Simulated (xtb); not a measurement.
# triplet CH2FO2S−, step by step

Wanted: a geometry optimisation (triplet CH2FO2S−, GFN1-xTB), then the harmonic vibrations (triplet CH2FO2S−, GFN1-xTB) of CH2FO2S. 

Program for the calculation: xtb 6.7.1.

4 further runs of the same task are left out: 3 that didn't finish, 1 set aside as unsound or not needed.

## 1. The molecule

The species is CH2FO2S− (7 atoms), meant as a triplet with charge -1. SMILES of the parent species: `O=S([O-])CF`. The coordinates come from a GFN2-xTB relaxation. This is one conformer, not always the lowest. That shape belongs to the parent species and isn't relaxed for this state. The run starts from this shape.

Bond lengths: O1–S2 1.489 Å, S2–O3 1.486 Å, S2–C4 1.976 Å, C4–F5 1.389 Å, C4–H6 1.091 Å, C4–H7 1.091 Å. Angles: O1–S2–O3 112.4°, O1–S2–C4 98.5°, O3–S2–C4 100.9°, S2–C4–F5 113.7°, S2–C4–H6 108.3°, S2–C4–H7 108.2°, F5–C4–H6 107.6°, F5–C4–H7 107.3°, H6–C4–H7 111.8°.

## 2. A geometry optimisation at GFN1-xTB (run 1)

The input, xtb.inp:

```
$chrg -1
$spin 2
$end
```

The input, struc.xyz:

```xyz
7
CH2FO2S
O     -1.52082000     1.02376000     0.82590000
S     -0.03551000     0.92492000     0.83970000
O      0.46735000     0.11056000     1.97580000
C      0.18514000    -0.34647000    -0.65616000
F      1.30065000    -0.09411000    -1.44448000
H      0.29538000    -1.34918000    -0.24051000
H     -0.69220000    -0.26949000    -1.30025000
```

On the command line:

```
$ xtb --input xtb.inp --json -o tight --gfn 1 -P 1 -- struc.xyz > struc.out 2> xtb.err
```

What it wrote:

```text
* xtb version 6.7.1
[...]
          :  # basis functions                  30          :
[...]
          :  # electrons                        32          :
[...]
          :  Hamiltonian                  GFN1-xTB          :
[...]
          :  net charge                         -1          :
          :  unpaired electrons                  2          :
[...]
   *** convergence criteria satisfied after 13 iterations ***
[...]
   *** GEOMETRY OPTIMIZATION CONVERGED AFTER 46 ITERATIONS ***
[...]
   *** convergence criteria satisfied after 3 iterations ***
[...]
         ::                     SUMMARY                     ::
         :::::::::::::::::::::::::::::::::::::::::::::::::::::
         :: total energy             -21.506172336080 Eh    ::
         :: gradient norm              0.000191783129 Eh/a0 ::
         :: HOMO-LUMO gap              4.402664542986 eV    ::
         ::.................................................::
         :: SCC energy               -21.572609985878 Eh    ::
         :: -> electrostatic           0.231906979155 Eh    ::
         :: repulsion energy           0.068283414745 Eh    ::
         :: dispersion energy         -0.001845764946 Eh    ::
         :: halogen bond corr.         0.000000000000 Eh    ::
         :: add. restraining           0.000000000000 Eh    ::
         :: total charge              -1.000000000000 e     ::
         :::::::::::::::::::::::::::::::::::::::::::::::::::::
[...]
        17        1.0000           -0.1102962              -3.0013 (HOMO)
        18                          0.0514987               1.4014 (LUMO)
[...]
     #   Z sym  total        # sym  WBO       # sym  WBO       # sym  WBO
 ---------------------------------------------------------------------------
     1   8      1.883 --     2      1.666     3      0.167
     2  16      3.341 --     3      1.666     1      1.666
     3   8      1.884 --     2      1.666     1      0.167
     4   6      3.007 --     5      1.034     7      0.982     6      0.968
     5   9      1.076 --     4      1.034
     6   1      1.044 --     4      0.968
     7   1      1.045 --     4      0.982
 ---------------------------------------------------------------------------
[...]
          | TOTAL ENERGY              -21.506172336080 Eh   |
          | GRADIENT NORM               0.000191783129 Eh/α |
          | HOMO-LUMO GAP               4.402664542986 eV   |
           -------------------------------------------------
[...]
```

Standard error:

```text
normal termination of xtb
```

It took 0.21 s on 1 thread of Arm Neoverse V1, shared host.

Step by step:

| step | energy from the first frame kept (eV) |
| --- | --- |
| 0 | 0.0000 |
| 2 | -1.7345 |
| 4 | -2.0072 |
| 6 | -2.0753 |
| 8 | -2.1165 |
| 10 | -2.1569 |
| 12 | -2.2136 |
| 14 | -2.2415 |
| 16 | -2.2734 |
| 18 | -2.3013 |
| 20 | -2.3262 |
| 22 | -2.3494 |
| 24 | -2.3573 |
| 26 | -2.3659 |
| 28 | -2.3715 |
| 30 | -2.3753 |
| 32 | -2.3771 |
| 34 | -2.3786 |
| 36 | -2.3792 |
| 38 | -2.3796 |
| 40 | -2.3798 |
| 42 | -2.3801 |
| 44 | -2.3804 |
| 45 | -2.3804 |

After the run. Bond lengths: O1–S2 1.540 Å, S2–O3 1.540 Å, C4–F5 1.349 Å, C4–H6 1.080 Å, C4–H7 1.079 Å. Angles: O1–S2–O3 114.0°, F5–C4–H6 114.5°, F5–C4–H7 113.6°, H6–C4–H7 121.7°.

## 3. Multiplicity 3: vibrational wavenumbers at GFN1-xTB (run 2)

The input, .CHRG:

```
-1
```

The input, .UHF:

```
2
```

The input, start.xyz:

```xyz
7

O     -1.41134500     1.07380500     0.60552100
S     -0.77484600     0.91255300     1.99889700
O      0.50112100     0.04955100     2.00836600
C      0.48675500    -0.33823200    -1.12192900
F      0.89261500    -1.25230600    -2.02668200
H      0.76919500    -0.55954000    -0.10322700
H     -0.46350400     0.11416000    -1.36094600
```

On the command line:

```
$ xtb start.xyz --gfn 1 --hess --json > out.txt 2> xtb.err
```

What it wrote:

```text
* xtb version 6.7.1
[...]
          :  # basis functions                  30          :
[...]
          :  # electrons                        32          :
[...]
          :  Hamiltonian                  GFN1-xTB          :
[...]
          :  net charge                         -1          :
          :  unpaired electrons                  2          :
[...]
   *** convergence criteria satisfied after 12 iterations ***
[...]
         ::                     SUMMARY                     ::
         :::::::::::::::::::::::::::::::::::::::::::::::::::::
         :: total energy             -21.506172335886 Eh    ::
         :: gradient norm              0.000192310016 Eh/a0 ::
         :: HOMO-LUMO gap              4.402666134915 eV    ::
         ::.................................................::
         :: SCC energy               -21.572609823669 Eh    ::
         :: -> electrostatic           0.231907024950 Eh    ::
         :: repulsion energy           0.068283252668 Eh    ::
         :: dispersion energy         -0.001845764884 Eh    ::
         :: halogen bond corr.         0.000000000000 Eh    ::
         :: add. restraining           0.000000000000 Eh    ::
         :: total charge              -1.000000000000 e     ::
         :::::::::::::::::::::::::::::::::::::::::::::::::::::
[...]
        17        1.0000           -0.1102963              -3.0013 (HOMO)
        18                          0.0514987               1.4013 (LUMO)
[...]
     #   Z sym  total        # sym  WBO       # sym  WBO       # sym  WBO
 ---------------------------------------------------------------------------
     1   8      1.883 --     2      1.666     3      0.167
     2  16      3.341 --     3      1.666     1      1.666
     3   8      1.884 --     2      1.666     1      0.167
     4   6      3.007 --     5      1.034     7      0.982     6      0.968
     5   9      1.076 --     4      1.034
     6   1      1.044 --     4      0.968
     7   1      1.045 --     4      0.982
 ---------------------------------------------------------------------------
[...]
 projected vibrational frequencies (cm⁻¹)
eigval :       -0.00    -0.00    -0.00     0.00     0.00     0.00
Molecule has no symmetry elements
It seems to be the C1 point group
eigval :       50.00    60.97    65.39   102.31   148.39   162.33
eigval :      431.91   633.81  1022.35  1029.73  1060.27  1140.32
eigval :     1344.93  3093.07  3189.83
 reduced masses (amu)
    1:     13.78    2:     13.12    3:     11.47    4:     16.10    5:     17.89    6:     12.19
[...]
         ::                  THERMODYNAMIC                  ::
         :::::::::::::::::::::::::::::::::::::::::::::::::::::
         :: total free energy         -21.509083758825 Eh   ::
         ::.................................................::
         :: total energy              -21.506172335886 Eh   ::
         :: zero point energy           0.030836392366 Eh   ::
         :: G(RRHO) w/o ZPVE           -0.033747815305 Eh   ::
         :: G(RRHO) contrib.           -0.002911422939 Eh   ::
         :::::::::::::::::::::::::::::::::::::::::::::::::::::
[...]
          | TOTAL ENERGY              -21.506172335886 Eh   |
          | TOTAL ENTHALPY            -21.466562508554 Eh   |
          | TOTAL FREE ENERGY         -21.509083758825 Eh   |
          | GRADIENT NORM               0.000192302070 Eh/α |
[...]
```

Standard error:

```text
normal termination of xtb
```

It took 0.18 s on 1 thread of Arm Neoverse V1, shared host.

## 4. What came out

```
                                    quantity         value
    run 1, GFN1-xTB: total energy at the end  -21.50617 Eh
run 1, GFN1-xTB: HOMO energy (partly filled)      -3.00 eV
                run 1, GFN1-xTB: LUMO energy       1.40 eV
          run 1, GFN1-xTB: dispersion energy  -4.85 kJ/mol
                multiplicity 3: total energy  -21.50617 Eh
 multiplicity 3: HOMO energy (partly filled)      -3.00 eV
                 multiplicity 3: LUMO energy       1.40 eV
           multiplicity 3: dispersion energy  -4.85 kJ/mol
  multiplicity 3: lowest harmonic wavenumber       50 cm⁻¹
 multiplicity 3: highest harmonic wavenumber     3190 cm⁻¹
           multiplicity 3: zero-point energy   81.0 kJ/mol
```

What this shows: The optimisation (run 1, GFN1-xTB) took 46 steps and changed the energy by -2.380 eV. Bonds broke or formed on the way. All 15 modes (multiplicity 3) are real, so the shape is a minimum at this level. Mulliken charges (multiplicity 3) run from -0.60 on O1 to +0.26 on S2.
